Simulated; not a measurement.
Reaction: C2H6N (SMILES C[N]C, doublet) → C2H6N (SMILES [CH2]CN, doublet)
Each species at its own B3LYP-D3(BJ)/def2-TZVP minimum, one conformer.

Wanted: isomerisation energy (0 K, harmonic B3LYP-D3(BJ) zero-point energies), in kcal/mol. Open shells are spin-unrestricted; no spin-orbit coupling. CBS(X,Y): correlation extrapolated as X^-3, Hartree-Fock from the larger set. A bracket is a step between two methods taken in the basis named. Functionals run without relativity, which enters their misses. Double hybrids freeze cores in their MP2 part. '+ core + X2C': CCSD(T) terms for core correlation (cc-pwCVTZ) and scalar relativity (cc-pVTZ-DK).

CCSD(T)/CBS(cc-pVTZ,cc-pVQZ) + [CCSDT(Q) - CCSD(T)]/cc-pVDZ + core + X2C gives -0.2 kcal/mol.

**Question.** How far off this value is PBE/def2-TZVPD, in which direction, and which of these levels come nearer: r2SCAN/def2-TZVPD, wB97M-V/def2-TZVPD, B2PLYP/def2-TZVPD, CCSD(T)/CBS(cc-pVTZ,cc-pVQZ) + core + X2C?

**Answer.** PBE gives 1.3 kcal/mol, 1.5 kcal/mol above it. Differences of the others: r2SCAN/def2-TZVPD 1.7; wB97M-V/def2-TZVPD 1.6; B2PLYP/def2-TZVPD 1.5; CCSD(T)/CBS(cc-pVTZ,cc-pVQZ) + core + X2C 0.0 kcal/mol. Nearer than PBE: CCSD(T)/CBS(cc-pVTZ,cc-pVQZ) + core + X2C.
